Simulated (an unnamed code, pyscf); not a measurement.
`[BH2][NH][NH2]` → `[NH2][NH2]` + `[BH]` [singlet], a 1,1-elimination on the singlet surface: B–N, B–H broken, H–N formed. Optimised with ωB97X-D3(BJ)/def2-SVP in PySCF. Wave-function energies: unnamed code, frozen core, RHF or UHF references. In kcal/mol, from the reactant's lowest minimum found.

```tsv
level	barrier	reaction energy
PBE/def2-TZVP	101.19	+129.23
r²SCAN/def2-TZVP	104.38	+131.47
CCSD(T)/cc-pV(D+d)Z	105.68	+117.33
CCSDT(Q)/cc-pV(D+d)Z	105.21	+117.37
CCSD(T)/cc-pV(T+d)Z	105.39	+118.86
CCSD(T)/cc-pV(Q+d)Z	105.84	+119.38
```

In cc-pV(D+d)Z, going from CCSD(T) to CCSDT(Q) shifts the barrier by -0.48 and the reaction energy by +0.04 kcal/mol. With HF in the quadruple-zeta basis and the correlation energy extrapolated as X⁻³ from X = 3, 4, CCSD(T) gives 106.04 and +119.96; adding the double-zeta shift gives ΔE‡ = 105.57 and ΔE = +120.00 kcal/mol, without core correlation, relativity or geometry relaxation at these levels. On the reactant side the descent ends in a point of other shape or electronic state (no frequency run), 14.91 kcal/mol over the lowest minimum found and 95.06 kcal/mol under the saddle at ωB97X-D3(BJ)/def2-TZVP. On the product side the descent ends in an adduct with a B–N contact, 28.63 kcal/mol under the separated species and 13.29 kcal/mol under the saddle at ωB97X-D3(BJ)/def2-TZVP. At every level in the table the saddle lies under the separated products, which points to a path from their complex (located at ωB97X-D3(BJ) alone), and parting the products costs more than the saddle. At ωB97X-D3(BJ)/def2-TZVP the barrier from the zero used here is 109.97 kcal/mol. This saddle turned up in a search for another step; its sides and bond changes are read from the two ends of the descent. The same reactants have a lower exit, to [H₂B–NH]• + NH₂• (no saddle counted: cutting one bond costs +82.38 kcal/mol at ωB97M-D3(BJ)/def2-TZVP, against +108.42 kcal/mol here). H₂B–NH–NH₂ lies 61.63 kcal/mol over its isomer H₂N–BH–NH₂ (electronic energy, ωB97M-D3(BJ)/def2-TZVP). This is the saddle that the search found; another between the same sides may lie lower.
